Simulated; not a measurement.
Input for the program: R-B3LYP/def2-TZVPP on C2H4 (SMILES C=C), 2S+1 = 1, a spin state set in the input, which need not be the lowest.

Input:
```yaml
crystal:
  periodic: [false, false, false]
  atoms:
    - {symbol: C, position_ang: [-0.66203009, -0.00497945, -0.01848744]}
    - {symbol: C, position_ang: [0.66203009, 0.00497945, 0.01848744]}
    - {symbol: H, position_ang: [-1.23918624, 0.91176517, -0.00780313]}
    - {symbol: H, position_ang: [-1.22384631, -0.93029085, -0.06097800]}
    - {symbol: H, position_ang: [1.23918624, -0.91176517, 0.00780313]}
    - {symbol: H, position_ang: [1.22384631, 0.93029085, 0.06097800]}
basis:
  gaussian:
    orbitals: def2-TZVPP
hamiltonian:
  xc: {name: B3LYP}
```

The log:

```
WARN dft: RAYON_NUM_THREADS=1 ignored (pool sized by the plan → 1); use --threads N
Functional definition: B3LYP
integrals: 0.02 GiB planned
596 factors; their error is unknown
mean field: 0.29 GiB planned
mean field evaluation 1: about -2133.5579 eV, gradient 5.0e1 eV
mean field evaluation 2: about -2131.1006 eV, gradient 5.7e1 eV
mean field evaluation 4: about -2139.5075 eV, gradient 3.5e-1 eV
mean field evaluation 8: about -2139.5047 eV, gradient 1.5e-3 eV
mean field -2139.50466924 eV, -78.6253463864 hartree, gradient 7.8e-6 eV, S^2 0.000000; 0 other end points of the search recorded, 0 dependent functions left out
reference -2139.50486617 eV, -78.6253536233 hartree; 8, 8 occupied and 110, 110 virtual orbitals, 596 factors
Total energy: -2139.50486617 eV, -78.6253536233 hartree
```

The run converged.

Cost: around 0.6 core-seconds (rough).
